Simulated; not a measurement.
Born–Oppenheimer molecular dynamics of ClH4NSi (7 atoms, charge 0, multiplicity 1). It starts at the highest image of a converged band. Of that band: Neighbouring images differ by up to 1.5 eV, so the band resolves the path poorly. A vibrational analysis at the climbing image gives one clearly imaginary mode, 724i cm⁻¹: a first-order saddle point.

Level of theory: RKS PBE0-D4/def2-SVP.

```
ensemble                      : NVE (velocity Verlet)
time step                     : 0.5 fs
steps asked                   : 200
starting velocities drawn for : 300 K
seed                          : 8801
```

Frames 0.5 fs apart, positions in Å.

Velocities at 5 fs (Å/ps):

```
Si 0.88 -0.70 2.12
Cl -0.38 -0.14 -1.86
H 9.04 1.53 13.90
N -2.06 2.69 -2.36
H -2.77 13.15 -8.77
H 1.21 -21.95 20.62
H 10.19 -5.74 13.61
```

```xyz
7
Properties=species:S:1:pos:R:3 time_fs=5 energy_less_start_eV=0.074 T=185
Si 0.223 0.060 -0.519
Cl 1.193 -0.092 1.957
H 1.663 0.093 0.502
N -0.821 1.420 -0.720
H -1.832 1.462 -0.604
H -0.387 2.336 -0.723
H -0.686 -1.128 -0.292
7
Properties=species:S:1:pos:R:3 time_fs=5.5 energy_less_start_eV=0.086 T=167
Si 0.223 0.060 -0.518
Cl 1.193 -0.092 1.956
H 1.667 0.094 0.509
N -0.822 1.421 -0.721
H -1.833 1.468 -0.609
H -0.386 2.325 -0.713
H -0.681 -1.131 -0.285
7
Properties=species:S:1:pos:R:3 time_fs=6 energy_less_start_eV=0.100 T=146
Si 0.224 0.059 -0.517
Cl 1.193 -0.092 1.955
H 1.669 0.094 0.516
N -0.823 1.423 -0.722
H -1.834 1.474 -0.613
H -0.386 2.316 -0.703
H -0.676 -1.133 -0.279
7
Properties=species:S:1:pos:R:3 time_fs=6.5 energy_less_start_eV=0.114 T=125
Si 0.224 0.059 -0.516
Cl 1.193 -0.092 1.954
H 1.670 0.095 0.524
N -0.824 1.423 -0.723
H -1.834 1.480 -0.617
H -0.384 2.308 -0.694
H -0.671 -1.135 -0.273
7
Properties=species:S:1:pos:R:3 time_fs=7 energy_less_start_eV=0.123 T=111
Si 0.225 0.059 -0.515
Cl 1.192 -0.092 1.953
H 1.669 0.095 0.532
N -0.825 1.424 -0.724
H -1.834 1.486 -0.620
H -0.382 2.304 -0.685
H -0.667 -1.136 -0.267
7
Properties=species:S:1:pos:R:3 time_fs=7.5 energy_less_start_eV=0.125 T=107
Si 0.225 0.059 -0.514
Cl 1.192 -0.092 1.952
H 1.667 0.095 0.540
N -0.826 1.424 -0.725
H -1.834 1.492 -0.623
H -0.379 2.304 -0.676
H -0.663 -1.136 -0.261
7
Properties=species:S:1:pos:R:3 time_fs=8 energy_less_start_eV=0.123 T=110
Si 0.225 0.059 -0.513
Cl 1.192 -0.092 1.951
H 1.663 0.096 0.548
N -0.827 1.424 -0.726
H -1.834 1.497 -0.626
H -0.374 2.306 -0.668
H -0.659 -1.137 -0.256
7
Properties=species:S:1:pos:R:3 time_fs=8.5 energy_less_start_eV=0.120 T=116
Si 0.226 0.058 -0.512
Cl 1.192 -0.092 1.950
H 1.658 0.096 0.556
N -0.828 1.424 -0.727
H -1.833 1.502 -0.629
H -0.368 2.311 -0.661
H -0.656 -1.137 -0.251
7
Properties=species:S:1:pos:R:3 time_fs=9 energy_less_start_eV=0.118 T=117
Si 0.226 0.058 -0.511
Cl 1.192 -0.093 1.949
H 1.653 0.096 0.565
N -0.829 1.423 -0.728
H -1.833 1.506 -0.631
H -0.363 2.317 -0.654
H -0.653 -1.136 -0.247
7
Properties=species:S:1:pos:R:3 time_fs=9.5 energy_less_start_eV=0.122 T=112
Si 0.227 0.058 -0.510
Cl 1.192 -0.093 1.948
H 1.646 0.096 0.573
N -0.830 1.423 -0.729
H -1.834 1.510 -0.633
H -0.357 2.325 -0.648
H -0.650 -1.136 -0.243
7
Properties=species:S:1:pos:R:3 time_fs=10 energy_less_start_eV=0.130 T=100
Si 0.227 0.058 -0.509
Cl 1.192 -0.093 1.948
H 1.639 0.096 0.582
N -0.831 1.422 -0.730
H -1.834 1.514 -0.634
H -0.352 2.332 -0.642
H -0.649 -1.135 -0.239
7
Properties=species:S:1:pos:R:3 time_fs=10.5 energy_less_start_eV=0.140 T=84
Si 0.227 0.058 -0.509
Cl 1.192 -0.093 1.947
H 1.631 0.096 0.590
N -0.831 1.421 -0.730
H -1.835 1.517 -0.635
H -0.348 2.337 -0.637
H -0.648 -1.134 -0.235
```

Of the whole run (100 fs, mean temperature of the second half 2532 K): The conserved energy stayed within 0.28 meV per atom of its start (net change 0.0073 meV per atom), so the integration is sound. The kinetic energy rose, since the run started high on the potential surface and went downhill. A run of 0.1 ps of so small a system gives no equilibrium averages. The orbitals stay closed-shell, which can raise the energy where a bond breaks towards radicals; this wasn't checked here.

Run time: 5.7 min on 1 thread of Arm Neoverse V2 (shared host), peak memory 0.12 GiB.
